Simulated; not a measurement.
in.yaml

```yaml
crystal:
  periodic: [false, false, false]
  atoms:
    - {symbol: N, position_ang: [0.000000, 0.000000, 0.214667]}
    - {symbol: Mg, position_ang: [0.000000, 0.000000, -1.440333]}
    - {symbol: H, position_ang: [0.000000, 0.000000, 1.225667]}
basis:
  gaussian: {orbitals: 6-31G}
magnetization: {spin_polarized: false, initial_magnetization: 2}
correlation: {active_space: {window: {electrons: 10, orbitals: 7}}}
accuracy: high
scf: {lower_state_search: light}
```

```sh
$ dft run in.yaml --threads 1 --pin off --events-out ev --progress --plain --max-ram 2393MiB
```

Log:

```
527 factors; integrals over basis functions are off by at most 3.6e-9 eV
mean field evaluation 1: about -6924.4390 eV, gradient 2.1e1 eV
mean field evaluation 2: about -6924.4661 eV, gradient 2.1e1 eV
mean field evaluation 4: about -6926.0198 eV, gradient 2.4e0 eV
mean field evaluation 8: about -6926.0604 eV, gradient 7.5e-4 eV
mean field evaluation 16: about -6926.0603 eV, gradient 1.5e-1 eV
mean field -6926.06039828 eV, -254.5280249845 hartree, gradient 7.3e-9 eV, S^2 2.000000; 2 other end points of the search recorded, 0 dependent functions left out
reference -6926.06039828 eV, -254.5280249845 hartree; 11, 9 occupied and 13, 15 virtual orbitals, 527 factors
state -6926.63215962 eV, -254.5490368262 hartree
Total energy: -6926.63215962 eV, -254.5490368262 hartree
```

Natural occupations: 2.0000 1.9997 1.9992 1.9801 1.0001 1.0000 0.0209.

Ran on 1 thread of Arm Neoverse V2, shared host: 0.72 s wall, 0.15 GiB peak host memory.
